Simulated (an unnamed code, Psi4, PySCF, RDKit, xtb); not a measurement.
Pair of molecules: H2O (SMILES O) (first 3 atoms) with CH4O (SMILES CO); geometry from B3LYP-D3(BJ)/def2-TZVP, rigid monomers moved along the line of their centres of mass till H3···O5 is 1.71 Å.
(charge 0, multiplicity 1):
```xyz
9

O     -0.1137     0.0485    -0.3098
H      0.6602    -0.1621    -0.8404
H      0.0978    -0.2565     0.5888
C      0.2014     0.7545     2.8605
O      0.3343    -0.5348     2.2576
H     -0.7862     1.1857     2.6772
H      0.9499     1.3931     2.3966
H      0.3892     0.7108     3.9367
H     -0.3317    -1.1243     2.6262
```

Counterpoise-corrected where a basis set is named; no monomer relaxation. Rows marked so take none. RDKit's UFF carries no charges.

Frozen-core correlation. CBS: X⁻³ extrapolation of the correlation energy, Hartree–Fock from the larger set. Rows in 6-31G* carry no dispersion term and start afresh at each structure (6-31G* with six Cartesian d functions).

Codes used: unnamed code; Psi4 for SAPT; PySCF for 6-31G* rows, the dispersion terms; RDKit for the force fields; xtb for the GFN methods. Each number belongs to the level named beside it.

```tsv
level	interaction energy (meV)
MMFF94	-224.5
UFF	3756.7
GFN1-xTB	-151.2
HF/6-31G* (no counterpoise)	-184.9
HF/aug-cc-pVDZ	-92.6
PBE-D4/def2-TZVPPD	-229.8
MP2/aug-cc-pVDZ	(withheld)
MP2/CBS(aug-cc-pVDZ, aug-cc-pVTZ) + ΔCCSD(T)/aug-cc-pVDZ	(withheld)
SAPT0/jun-cc-pV(D+d)Z	-221.1
```

Task: What belongs in the gaps?

Result: 
- MP2/aug-cc-pVDZ, interaction energy (meV): -174.6
- MP2/CBS(aug-cc-pVDZ, aug-cc-pVTZ) + ΔCCSD(T)/aug-cc-pVDZ, interaction energy (meV): -205.8
